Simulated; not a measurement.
## A relaxation, step by step

CH6FN3, closed shell, PBE0-D4/def2-TZVP. Settings:

```yaml
hamiltonian: {xc: pbe0, dispersion: d4}
relax: {f_tol: 0.005, max_steps: 200}
```

Start, a step off a saddle point along its unstable mode:

H1  (0.408, -1.457, 0.973)
N2  (0.453, -1.083, -0.197)
C3  (0.003, 0.132, -0.259)
N4  (0.021, 0.918, -1.369)
N5  (-0.492, 0.653, 0.876)
H6  (-0.353, 0.081, 1.658)
F7  (0.296, -1.570, 2.002)
H8  (0.850, -1.473, -1.035)
H9  (-0.581, 1.724, -1.384)
H10  (0.119, 0.453, -2.251)
H11  (-0.724, 1.621, 0.986)
(Å)

```tsv
step	energy less the last (meV)	largest force component (eV/Å)
1	298.3	1.955
2	116.1	0.706
3	76.7	0.672
4	26.8	0.477
5 (rejected trial)	125.6	1.769
6	5.4	0.220
7	3.4	0.180
8	0.9	0.158
9	0.2	0.038
10	0.0	0.012
11 (rejected trial)	0.1	0.046
12	0.0	0.008
13	0.0	0.004
```

Step 2, positions (Å) and forces (eV/Å):

```json
{"atom": "H1", "x": "0.437", "y": "-1.496", "z": "1.006", "Fx": "0.046", "Fy": "-0.478", "Fz": "0.434"}
{"atom": "N2", "x": "0.459", "y": "-1.074", "z": "-0.215", "Fx": "0.016", "Fy": "0.446", "Fz": "-0.706"}
{"atom": "C3", "x": "0.005", "y": "0.139", "z": "-0.265", "Fx": "0.020", "Fy": "-0.107", "Fz": "0.056"}
{"atom": "N4", "x": "0.018", "y": "0.928", "z": "-1.377", "Fx": "-0.002", "Fy": "0.083", "Fz": "-0.047"}
{"atom": "N5", "x": "-0.497", "y": "0.665", "z": "0.867", "Fx": "-0.131", "Fy": "0.176", "Fz": "-0.272"}
{"atom": "H6", "x": "-0.366", "y": "0.082", "z": "1.682", "Fx": "-0.003", "Fy": "-0.149", "Fz": "0.385"}
{"atom": "F7", "x": "0.287", "y": "-1.612", "z": "2.062", "Fx": "-0.012", "Fy": "0.028", "Fz": "0.285"}
{"atom": "H8", "x": "0.836", "y": "-1.456", "z": "-1.067", "Fx": "-0.021", "Fy": "0.021", "Fz": "-0.025"}
{"atom": "H9", "x": "-0.598", "y": "1.723", "z": "-1.396", "Fx": "-0.017", "Fy": "-0.032", "Fz": "-0.017"}
{"atom": "H10", "x": "0.130", "y": "0.464", "z": "-2.261", "Fx": "0.019", "Fy": "-0.002", "Fz": "-0.017"}
{"atom": "H11", "x": "-0.711", "y": "1.638", "z": "0.963", "Fx": "0.085", "Fy": "0.015", "Fz": "-0.077"}
```

Step 10, positions (Å) and forces (eV/Å):

```json
{"atom": "H1", "x": "0.468", "y": "-1.608", "z": "1.165", "Fx": "0.001", "Fy": "-0.001", "Fz": "0.004"}
{"atom": "N2", "x": "0.471", "y": "-1.045", "z": "-0.242", "Fx": "-0.007", "Fy": "0.005", "Fz": "-0.007"}
{"atom": "C3", "x": "-0.013", "y": "0.146", "z": "-0.285", "Fx": "0.007", "Fy": "0.008", "Fz": "0.008"}
{"atom": "N4", "x": "0.002", "y": "0.975", "z": "-1.380", "Fx": "-0.009", "Fy": "-0.006", "Fz": "0.000"}
{"atom": "N5", "x": "-0.590", "y": "0.683", "z": "0.827", "Fx": "0.002", "Fy": "-0.012", "Fz": "-0.006"}
{"atom": "H6", "x": "-0.467", "y": "0.120", "z": "1.661", "Fx": "-0.002", "Fy": "0.000", "Fz": "-0.003"}
{"atom": "F7", "x": "0.338", "y": "-1.712", "z": "2.145", "Fx": "0.001", "Fy": "0.000", "Fz": "-0.001"}
{"atom": "H8", "x": "0.775", "y": "-1.406", "z": "-1.135", "Fx": "0.001", "Fy": "0.000", "Fz": "0.000"}
{"atom": "H9", "x": "-0.765", "y": "1.622", "z": "-1.458", "Fx": "0.008", "Fy": "-0.004", "Fz": "-0.001"}
{"atom": "H10", "x": "0.271", "y": "0.552", "z": "-2.251", "Fx": "-0.002", "Fy": "0.002", "Fz": "0.003"}
{"atom": "H11", "x": "-0.491", "y": "1.675", "z": "0.955", "Fx": "0.000", "Fy": "0.007", "Fz": "0.001"}
```

Step 12, positions (Å) and forces (eV/Å):

| atom | x | y | z | Fx | Fy | Fz |
| --- | --- | --- | --- | --- | --- | --- |
| H1 | 0.468 | -1.608 | 1.166 | 0.001 | 0.000 | 0.001 |
| N2 | 0.470 | -1.045 | -0.243 | -0.001 | 0.000 | 0.001 |
| C3 | -0.013 | 0.146 | -0.285 | 0.001 | 0.000 | -0.002 |
| N4 | 0.002 | 0.974 | -1.380 | 0.004 | -0.003 | 0.005 |
| N5 | -0.590 | 0.683 | 0.827 | 0.000 | 0.008 | -0.001 |
| H6 | -0.468 | 0.119 | 1.660 | 0.000 | -0.001 | 0.002 |
| F7 | 0.340 | -1.712 | 2.145 | 0.000 | 0.000 | -0.001 |
| H8 | 0.775 | -1.406 | -1.135 | 0.000 | -0.001 | -0.001 |
| H9 | -0.763 | 1.623 | -1.458 | -0.005 | 0.006 | -0.001 |
| H10 | 0.271 | 0.551 | -2.251 | 0.002 | -0.002 | -0.005 |
| H11 | -0.491 | 1.675 | 0.955 | -0.002 | -0.006 | 0.000 |

Last step (13):

H1  (0.469, -1.608, 1.166)
N2  (0.469, -1.045, -0.243)
C3  (-0.013, 0.146, -0.285)
N4  (0.003, 0.974, -1.380)
N5  (-0.591, 0.683, 0.826)
H6  (-0.469, 0.119, 1.660)
F7  (0.341, -1.712, 2.146)
H8  (0.774, -1.406, -1.135)
H9  (-0.762, 1.624, -1.458)
H10  (0.271, 0.551, -2.251)
H11  (-0.492, 1.675, 0.955)
(Å)

The run took about 23 s on 4 CPU threads of a Oxide Virtual Turin-like (shared host).
